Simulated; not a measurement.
The input, for the program:

```yaml
crystal:
  periodic: [false, false, false]
  atoms:
    - {symbol: Al, position_ang: [0.000000, 0.000000, 1.675500]}
    - {symbol: O, position_ang: [0.000000, 0.000000, -0.022200]}
    - {symbol: Si, position_ang: [0.000000, 0.000000, -1.653300]}
basis:
  gaussian: {orbitals: cc-pVTZ}
total_charge: 1
magnetization: {spin_polarized: true, initial_magnetization: 2}
hamiltonian: {xc: {name: PBE0}}
output: {forces: true, orbitals: {seedname: orbitals}}
```

```sh
$ dft run in.yaml --threads 2 --pin off --events-out ev --progress --plain --max-ram 16896MiB --backend cuda --devices 0, --max-vram 18GiB
```

Problem. Roughly how long does this take on 2 threads of AMD EPYC 7R13 with a shared H100 80 GB, shared host, and how much host memory?

Solution. 1.8 s wall and 0.82 GiB.

```
736 factors; their error is unknown
mean field evaluation 1: about -16483.3814 eV, gradient 7.9e1 eV
mean field evaluation 2: about -16295.4973 eV, gradient 1.5e2 eV
mean field evaluation 4: about -16498.4290 eV, gradient 2.6e1 eV
mean field evaluation 8: about -16505.5221 eV, gradient 5.1e-1 eV
mean field evaluation 16: about -16505.5801 eV, gradient 6.2e-4 eV
mean field evaluation 32: about -16505.5071 eV, gradient 8.5e-1 eV
mean field -16505.58013122 eV, -606.5688819384 hartree, gradient 4.5e-5 eV, S^2 2.009053; 5 other end points of the search recorded, 0 dependent functions left out
the calculation of the forces begins
reference -16505.58015906 eV, -606.5688829615 hartree; 18, 16 occupied and 80, 82 virtual orbitals, 736 factors
Total energy: -16505.58015906 eV, -606.5688829615 hartree
Atom 0 at     0.000000     0.000000     1.675500 Å, force     0.000000    -0.000000    -0.208649 eV/Å
Atom 1 at     0.000000     0.000000    -0.022200 Å, force    -0.000000    -0.000000     0.356132 eV/Å
Atom 2 at     0.000000     0.000000    -1.653300 Å, force     0.000000     0.000000    -0.147484 eV/Å
Dipole moment:     0.000000    -0.000000     0.743752 e Å
```

Forces (eV/Å):
```
Al   0.000  0.000 -0.209
O    0.000  0.000  0.356
Si   0.000  0.000 -0.147
```
